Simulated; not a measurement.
Input (PBE0/6-31G*):

Input:
```yaml
crystal:
  periodic: [false, false, false]
  atoms:
    - {symbol: Si, position_ang: [0.00223457, -0.00101284, 0.09492492]}
    - {symbol: H, position_ang: [0.00260731, 1.28256971, -0.65129472]}
    - {symbol: H, position_ang: [-0.03389125, -1.26838990, -0.67765412]}
basis:
  gaussian:
    orbitals: 6-31G*
hamiltonian:
  xc: {name: PBE0}
magnetization: {spin_polarized: true, initial_magnetization: 2}
```

End of the output:

```
Functional definition: PBE0
integrals: 0.00 GiB planned
229 factors; integrals over basis functions are off by at most 8.3e-4 eV
mean field: 0.07 GiB planned
mean field evaluation 1: about -7903.0112 eV, gradient 4.0e0 eV
mean field evaluation 2: about -7903.1701 eV, gradient 1.1e0 eV
mean field evaluation 4: about -7903.1855 eV, gradient 7.1e-2 eV
mean field evaluation 8: about -7903.1845 eV, gradient 1.2e-3 eV
mean field -7903.18453327 eV, -290.4366746266 hartree, gradient 2.2e-5 eV, S^2 2.002467; 0 other end points of the search recorded, 0 dependent functions left out
reference -7903.18455569 eV, -290.4366754507 hartree; 9, 7 occupied and 14, 16 virtual orbitals, 229 factors
Total energy: -7903.18455569 eV, -290.4366754507 hartree
```
